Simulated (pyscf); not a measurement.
Routes from H₂C=C=OH⁺ (SMILES C=C=[OH+]) + H₂ (SMILES [H][H])

The steps listed break at most two bonds and form at most three. Each was searched with GFN2-xTB (tblite) first. PySCF, gas phase, ωB97X-D3(BJ)/def2-SVP geometries. Energies: ωB97M-D3(BJ)/def2-TZVP, kJ/mol, from the separated reactants, singlet surface; ΔG‡ with ideal gas, 1 atm, RRHO with modes under 100 cm⁻¹ raised to 100, one conformer, R ln 2 for chiral ones without a mode under 150 cm⁻¹.

| products | type | ΔE‡ | ΔE | ΔG‡ 298 K | ΔG‡ 900 K | ν‡ (cm⁻¹) |
|---|---|---|---|---|---|---|
| H₃C–CH=OH⁺ | addition across a multiple bond or ene-type step (H–H broken, C–H, C–H formed) | 28.4 | -271.0 | 71.0 | 144.3 | 553i |
| H₃C–CH=OH⁺ | multi-bond step (C–H, H–H broken, C–H, C–H, C–H formed) | 146.0 | -271.0 | 171.3 | 226.7 | 517i |

Row 2: On the product side the descent ends in a point that may be a rotor saddle (no frequency run), 6.5 kJ/mol over the separately optimised product minimum and 421.8 kJ/mol under the saddle at ωB97X-D3(BJ)/def2-TZVP. 

Plain bond fissions and candidates not yet searched are not listed, and one of them may be faster. Each barrier is that of the saddle found; lower ones may exist.
